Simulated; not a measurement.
The input, for the program:

```yaml
crystal:
  periodic: [false, false, false]
  atoms:
    - {symbol: Cl, position_ang: [0.000000, -0.088841, 1.659008]}
    - {symbol: B, position_ang: [0.000000, 0.424315, 0.000000]}
    - {symbol: Cl, position_ang: [0.000000, -0.088841, -1.659008]}
    - {symbol: H, position_ang: [0.000000, 1.698628, 0.000000]}
basis:
  gaussian: {orbitals: cc-pVDZ}
magnetization: {spin_polarized: false, initial_magnetization: 4}
correlation: {method: fic_mrcisd_q, electrons: outside_noble_gas, active_space: {window: {electrons: 6, orbitals: 6}, states: [{multiplicity: 5, irrep: T2g, weights: [1]}]}}
accuracy: high
```

```sh
$ dft run in.yaml --threads 1 --pin off --events-out ev --progress --plain --max-ram 2393MiB
```

Question: One thing in this input was set wrong on purpose, beside settings that are merely unusual. What is the gravest fault, and what does the program do?

Answer: Irrep not in the group. How the run ends: stopped by an error.
```
the irreps are read with x along [1.000, -0.000, 0.000], y along [0.000, 0.000, -1.000] and z along [0.000, 1.000, 0.000] of the geometry given
1193 factors; integrals over basis functions are off by at most 3.7e-9 eV
mean field evaluation 1: about -25681.4620 eV, gradient 1.1e1 eV
mean field evaluation 2: about -25681.5678 eV, gradient 1.1e1 eV
mean field evaluation 4: about -25683.1705 eV, gradient 3.3e0 eV
mean field evaluation 8: about -25683.5264 eV, gradient 4.5e-1 eV
mean field evaluation 16: about -25683.5325 eV, gradient 1.8e-8 eV
mean field evaluation 32: about -25682.7099 eV, gradient 4.5e-1 eV
mean field evaluation 64: about -25683.5275 eV, gradient 3.2e-1 eV
mean field evaluation 96: about -25682.0992 eV, gradient 2.0e-3 eV
mean field -25683.53254017 eV, -943.8524119276 hartree, gradient 4.3e-8 eV, S^2 6.000000; 10 other end points of the search recorded, 0 dependent functions left out
reference -25683.53254017 eV, -943.8524119276 hartree; 22, 18 occupied and 33, 37 virtual orbitals, 1193 factors
Error: the irrep T2g is not accepted for these orbitals, which take A1, B1, B2, A2, or 1 to 4
```

Timing: the run behind this (4 atoms in its input) lasted 2.8 s of wall time on one thread of Arm Neoverse V2. The host was shared, and the program was a development build.
